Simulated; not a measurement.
AlO, a geometry optimisation

Program: an electronic-structure code, Python API.

The script, `opt_alo.py`:
```python
# -*- coding: utf-8 -*-
"""Minimum-energy structure of AlO."""

import itertools

import dft as az
from ase.data import atomic_numbers, covalent_radii
import numpy as np

system = (
    az.Crystal.molecule()
    .atom("Al", [0.0, 0.0, 0.0])
    .atom("O", [0.0, 0.0, 4.795])
)

base = (
    system.calculation()
    .basis(gaussian="def2-TZVP")
    .functional("pbe0")
    .spin("collinear", total=1)
)
symbols = [site.symbol for site in system.cartesian_sites]
start = np.array([site.position_ang for site in system.cartesian_sites], dtype=float)
def progress(event):
    if event["event"] == "relax_step":
        row = event["data"]
        print(f"step {row['step']:3d}  E = {row['lagrangian_ev']:.6f} eV  largest force component {row['allowed_force_max_ev_ang']:.4f} eV/A")


summary = base.relax(force_tolerance=0.005, max_steps=30).session().plan().execute(on_event=progress).report
end = np.array(summary["positions_ang"])

for key in ("converged", "free_energy_ev", "reference_energy_ev", "n_frozen", "n_occupied", "n_virtual"):
    print(f"{key:22s} {summary[key]}")

# pairs closer than 1.2 times the sum of covalent radii, before or after
radius = [covalent_radii[atomic_numbers[s]] for s in symbols]
span = lambda where, i, j: np.linalg.norm(where[i] - where[j])
bonded = [(i, j) for i, j in itertools.combinations(range(len(symbols)), 2) if min(span(start, i, j), span(end, i, j)) < 1.2 * (radius[i] + radius[j])]
print("pair        before    after (A)")
for i, j in bonded:
    print(f"{symbols[i]}{i}-{symbols[j]}{j}".ljust(10), f"{span(start, i, j):8.4f} {span(end, i, j):8.4f}")

charges = summary["charge_distribution"]
dipole = np.array(charges["dipole_moment_e_ang"]) * 4.803205
print("dipole (D): {:.3f} {:.3f} {:.3f}, length {:.3f}".format(*dipole, np.linalg.norm(dipole)))
print("atom  Mulliken   Lowdin")
for symbol, m, l in zip(symbols, charges["mulliken_charges_e"], charges["lowdin_charges_e"]):
    print(f"{symbol:4s} {m:9.3f} {l:8.3f}")
```

```console
$ python opt_alo.py
step   1  E = -8633.510747 eV  largest force component 0.1981 eV/A
step   2  E = -8633.526806 eV  largest force component 0.2156 eV/A
step   3  E = -8633.632109 eV  largest force component 0.3334 eV/A
step   4  E = -8633.796244 eV  largest force component 0.5242 eV/A
step   5  E = -8634.058696 eV  largest force component 0.8544 eV/A
step   6  E = -8634.502187 eV  largest force component 1.4945 eV/A
step   7  E = -8635.275766 eV  largest force component 2.4521 eV/A
step   8  E = -8636.360062 eV  largest force component 3.0279 eV/A
step   9  E = -8636.593659 eV  largest force component 3.0635 eV/A
step  10  E = -8637.660188 eV  largest force component 1.8228 eV/A
step  11  E = -8638.328410 eV  largest force component 0.3959 eV/A
step  12  E = -8638.323508 eV  largest force component 0.6692 eV/A
step  13  E = -8638.330567 eV  largest force component 0.0110 eV/A
step  14  E = -8638.330569 eV  largest force component 0.0002 eV/A
converged              True
free_energy_ev         -8638.330589903078
reference_energy_ev    -8638.330589903078
n_frozen               0
n_occupied             [11, 10]
n_virtual              [57, 58]
pair        before    after (A)
Al0-O1       4.7950   1.6199
dipole (D): 0.000 -0.000 -4.201, length 4.201
atom  Mulliken   Lowdin
Al       0.444   -0.197
O       -0.444    0.197
```

Notes:
- The end point is the stationary point reached from this start; no frequency run checks that it is a minimum, and the basis set is modest.
- The species is open-shell (spin multiplicity 2).
- The Löwdin charges here are taken after orthogonalising the functions within each atom; they differ from plain Löwdin charges, and their signs can be unphysical.
- The spin state was assumed, and another may lie lower.
- The whole script took 46 s on 1 thread of Arm Neoverse V1, with other jobs on the host, peak memory 0.22 GiB.

(A comment or docstring line of the script was reworded after the run, the code is as it ran; lines on the test bed's own set-up are left out of the output.)
